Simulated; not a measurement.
**[OH···H···SiH$_{2}$], singlet: the ladder up to RCCSDT(Q)**

Geometry: a point of a hydrogen-transfer path between rigid fragments, not a stationary point.

```xyz
6

O    -1.9895    0.0172    0.0000
H    -2.2388    0.9438    0.0000
H    -0.9285    0.0172    0.0000
Si    1.1225    0.0172    0.0000
H     1.7347   -0.8571    1.0900
H     1.7347   -0.8571   -1.0900
```

Basis cc-pVDZ. Correlated methods freeze the noble-gas cores, which leaves 14 electrons in 46 orbitals. R marks a restricted (for open shells ROHF) determinant, U an unrestricted one. Active spaces: pair = (2e, 2o) about the gap.

Full CI isn't at hand for all of this; RCCSDT(Q) serves as the reference, and is uncertain by about the last step of the cluster series. The frozen core follows each run's orbitals, which can shift R against U totals by a few meV.

Unrestricted rows (U) aren't spin-pure: their determinants' ⟨S²⟩ exceeds S(S+1) by up to 0.40, so they mix in states of higher spin.

```
UHF ⟨S²⟩                          : 0.400
T1 diagnostic (RCCSD)             : 0.0120
largest doubles amplitude (RCCSD) : 0.099
```

```json
{"level": "RHF", "E − E(RCCSDT(Q)) (kcal/mol)": "216.63", "share of correlation (%)": "0.00", "wall time": "–"}
{"level": "UHF", "E − E(RCCSDT(Q)) (kcal/mol)": "214.32", "share of correlation (%)": "1.07", "wall time": "–"}
{"level": "RMP2", "E − E(RCCSDT(Q)) (kcal/mol)": "27.83", "share of correlation (%)": "87.15", "wall time": "–"}
{"level": "UMP2", "E − E(RCCSDT(Q)) (kcal/mol)": "31.57", "share of correlation (%)": "85.43", "wall time": "–"}
{"level": "CISD", "E − E(RCCSDT(Q)) (kcal/mol)": "25.66", "share of correlation (%)": "88.16", "wall time": "1.7 s"}
{"level": "RCCSD", "E − E(RCCSDT(Q)) (kcal/mol)": "5.37", "share of correlation (%)": "97.52", "wall time": "–"}
{"level": "UCCSD", "E − E(RCCSDT(Q)) (kcal/mol)": "5.79", "share of correlation (%)": "97.33", "wall time": "–"}
{"level": "RCCSD(T)", "E − E(RCCSDT(Q)) (kcal/mol)": "1.03", "share of correlation (%)": "99.52", "wall time": "2.4 s"}
{"level": "UCCSD(T)", "E − E(RCCSDT(Q)) (kcal/mol)": "1.33", "share of correlation (%)": "99.38", "wall time": "12 s"}
{"level": "BCCD(T)", "E − E(RCCSDT(Q)) (kcal/mol)": "1.02", "share of correlation (%)": "99.53", "wall time": "0.99 s"}
{"level": "RCCSDT", "E − E(RCCSDT(Q)) (kcal/mol)": "0.48", "share of correlation (%)": "99.78", "wall time": "–"}
{"level": "UCCSDT", "E − E(RCCSDT(Q)) (kcal/mol)": "0.51", "share of correlation (%)": "99.76", "wall time": "–"}
{"level": "UCCSDT(Q)", "E − E(RCCSDT(Q)) (kcal/mol)": "0.01", "share of correlation (%)": "100.00", "wall time": "1.7 min"}
```

The correlation energy at RCCSDT(Q), counted from RHF, is -9.394 eV. That run took 24 s on 1 thread of Arm Neoverse V1, shared host.

Run but not shown, since their state or frozen core can't be matched to the reference's or they repeat it: CASSCF (pair space), NEVPT2 (pair space), MRCISD (pair space), MRCISD+Q (pair space).

Times hold each run's SCF and search for its determinant on a shared host, so for small cases they say little of a method's own cost; they ran on 1 thread of Arm Neoverse V1.
